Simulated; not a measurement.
# AlBH2 (triplet): trial inputs and their diagnosis at scale of all distances = 0.885

1 input is run for AlBH2 (triplet) as typed; the log has to tell whether the result can be used and what must change.

Program: an electronic-structure code, Gaussian basis. Level of theory: the settings change from run to run. These are calculated values, not measurements.

17 further runs of the same task are left out: 16 that didn't finish, 1 set aside as unsound or not needed.

### Step 1. What is computed

The geometry derives from a PBE0/def2-TZVP stationary point (not a proven minimum). All distances are scaled together.

4 atoms, charge 0, spin multiplicity 3.

Atoms are counted from 1 here; the program's logs count them from 0.

Bond lengths: B1–Al2 1.689 Å, B1–H3 1.047 Å, Al2–H4 1.390 Å. Angles: Al2–B1–H3 180.0°, B1–Al2–H4 180.0°.

### Step 2. Try 1

The input, in.yaml:

```yaml
crystal:
  periodic: [false, false, false]
  atoms:
    - {symbol: B, position_ang: [0.000000, 0.000000, 0.930426]}
    - {symbol: Al, position_ang: [0.000000, 0.000000, -0.758873]}
    - {symbol: H, position_ang: [0.000000, 0.000000, 1.977459]}
    - {symbol: H, position_ang: [0.000000, 0.000000, -2.149012]}
basis:
  gaussian: {orbitals: STO-3G}
magnetization: {spin_polarized: true, initial_magnetization: 2}
correlation: {method: bccd, electrons: outside_noble_gas}
frozen_core: true
```

On the command line:

```
> dft run in.yaml --threads 1 --pin off --events-out ev --progress --plain --max-ram 2393MiB
```

What it wrote:

```text
Error: YAML parse error: error: line 12 column 1: unknown field `frozen_core`, expected one of crystal, accuracy, basis, kpoints, hamiltonian, magnetization, projection, total_charge, correlation, batch, efield, external_charges, scf, relax, neb, saddle, md, ramp, phonons, dielectric, real_time, elastic, magnetic_configurations, gw, evaluate, workflow, output, checkpoint, execution
  --> <input>:12:1
   |
10 | magnetization: {spin_polarized: true, initial_magnetization: 2}
11 | correlation: {method: bccd, electrons: outside_noble_gas}
12 | frozen_core: true
   | ^ unknown field `frozen_core`, expected one of crystal, accuracy, basis, kpoints, hamiltonian, magnetization, projection, total_charge, correlation, batch, efield, external_charges, scf, relax, neb, saddle, md, ramp, phonons, dielectric, real_time, elastic, magnetic_configurations, gw, evaluate, workflow, output, checkpoint, execution
```

Run time: 0.03 s. Hardware: 1 thread of Arm Neoverse N1, shared host.

**Diagnosis.** The run was refused. The input holds a key that the program doesn't read here. To mend it, remove it or spell it as the reference does.

### Step 3. How the runs ended

```
try               level    ended                                                     cause    time
  1  BCCD on UHF/STO-3G  refused  the input holds a key that the program doesn't read here  0.03 s
```

1 refused.
